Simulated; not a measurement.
Zn3P2 (P4₂/nmc, No. 137): properties by level of theory

```tsv
level (code)	equilibrium lattice constant a (Å)	lattice parameter c (Å)
PBE	8.112	11.449
PBEsol	…	…
r²SCAN	…	…
r²SCAN-D4	7.996	11.285
r²SCAN+rVV10	7.998	11.287
```

Problem. What belongs in the gaps?

Solution. 
- PBEsol, equilibrium lattice constant a (Å): 7.974
- PBEsol, lattice parameter c (Å): 11.248
- r²SCAN, equilibrium lattice constant a (Å): 8.029
- r²SCAN, lattice parameter c (Å): 11.337

Caveats: the relaxation could not lower the start's symmetry, so the cell can be a saddle point above a distorted one (PBE, PBEsol, r²SCAN, r²SCAN-D4, r²SCAN+rVV10). The program's density-functional and Hartree–Fock values are scalar-relativistic unless marked +SOC, with PAW data made under PBE.

Static lattice: no zero-point or thermal effects.
